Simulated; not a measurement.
Rock-salt SrTe, treated with r²SCAN (PAW).

Numerical settings: plane-wave cutoff 600 eV, 10×10×10 k mesh, finite displacements, scalar-relativistic PAW data made under PBE.

The cell has the measured lattice: a = b = c = 6.6400 Å, α = β = γ = 90.00°.

Q: Give the computed TO(Γ) frequency and LO(Γ) frequency.

A: 
TO(Γ) frequency: 124 cm⁻¹
LO(Γ) frequency: 169 cm⁻¹

Note: the cell isn't this level's own, so it is under some stress, which shifts stiffness and frequencies.

Spin–orbit coupling is not included.

The result took roughly 13 core-minutes.

The program is a code for electronic structure.
